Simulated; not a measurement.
Results of PBE-D4 (PAW) for HgI2 (Cmc2₁, No. 36).

Numerical settings: plane-wave cutoff 500 eV, scalar-relativistic PAW data made under PBE.

Computed at the level's own relaxed cell.

Problem. Give the computed equilibrium volume per atom.

Solution. 
* **equilibrium volume per atom**: 38.36 Å³/atom

Note: the volume lies 6 % below that of the published cell.

Spin–orbit coupling is not included; it can shift volumes and moduli of such heavy elements.

The computed numbers hold no vibrational or temperature effects.

Cost on a shared machine: roughly 12 core-minutes.
